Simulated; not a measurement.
Reaction: CH6Si (methylsilane, SMILES [SiH3]C) → CH3 (SMILES [CH3], doublet) + SiH3 (SMILES [SiH3], doublet) (the C-Si bond breaks)
Each species at its own B3LYP-D3(BJ)/def2-TZVP minimum.

Total energies in hartree. Radicals and triplets start from unrestricted determinants; spin-orbit coupling is neglected. Cores are frozen in correlated methods. No relativity.

```tsv
species	HF/cc-pV(T+d)Z	CCSD(T)/cc-pV(T+d)Z	HF/cc-pV(Q+d)Z	CCSD(T)/cc-pV(Q+d)Z	CCSDT(Q)/cc-pV(T+d)Z
1: CH6Si (methylsilane, SMILES C[SiH3])	-330.32571	-330.69426	-330.33210	-330.71844	-330.69557
2: CH3 (SMILES [CH3], doublet)	-39.57748	-39.76098	-39.58026	-39.77245	-39.76156
3: SiH3 (SMILES [SiH3], doublet)	-290.64257	-290.78856	-290.64619	-290.79897	-290.78943
```

Task: Work out the bond dissociation energy (enthalpy at 298 K, B3LYP-D3(BJ) rigid-rotor harmonic-oscillator terms) in kcal/mol: take Hartree-Fock from cc-pV(Q+d)Z, extrapolate the CCSD(T) correlation energy as X^-3 (X = 3, 4), and add CCSDT(Q) - CCSD(T) in cc-pV(T+d)Z. The further terms named in the bracket sum to -0.00717 hartree. 1 hartree = 627.51 kcal/mol.

Result: 
Species 1: correlation (64·(-0.38634) - 27·(-0.36855))/37 = -0.39932; step -0.00131; E1 = -330.33210 + (-0.39932) + (-0.00131) = -330.73273
Species 2: correlation (64·(-0.19219) - 27·(-0.18350))/37 = -0.19853; step -0.00058; E2 = -39.58026 + (-0.19853) + (-0.00058) = -39.77937
Species 3: correlation (64·(-0.15278) - 27·(-0.14599))/37 = -0.15773; step -0.00087; E3 = -290.64619 + (-0.15773) + (-0.00087) = -290.80479
-1·E1 +1·E2 +1·E3 -0.00717 = 0.14140 hartree = 88.7 kcal/mol.
